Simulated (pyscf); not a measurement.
Single points on ωB97X-D3(BJ)/def2-SVP structures (PySCF, gas phase).

SMILES: [Cl][Cr]([SH])(=[O])=[O]
```xyz
6

O      0.3461     2.0672    -0.4286
Cr     0.5086     0.5683    -0.2325
O      1.6100     0.2730     0.7774
S     -1.3701    -0.1010     0.6036
Cl     0.9539    -0.3805    -2.0771
H     -0.8137    -1.1958     1.1658
```
Charge 0, spin multiplicity 1.

Problem. How much does it cost (ΔH, 298 K, ωB97M-D3(BJ)/def2-TZVP) to split O=Cr(=O)(SH)–Cl (SMILES [O]=[Cr](=[O])([SH])[Cl]) at its Cr–S bond into [O=Cr(=O)–Cl]• + SH•?

Solution. Cr–S to [O=Cr(=O)–Cl]• + SH•: 48.0 kcal/mol. The 7 functionals that were run give +37.9 (M06-2X) to +66.0 kcal/mol (PBE). The radicals are drawn with the spin at the cut bond; how far it spreads was not checked. Other isomers of [O=Cr(=O)–Cl]• were not searched in full and may lie lower. Left out: the spin-orbit lowering of SH. Open-shell species with a d-block atom are single-reference here; other states, and whether the spin sits on metal or ligand, were not checked.
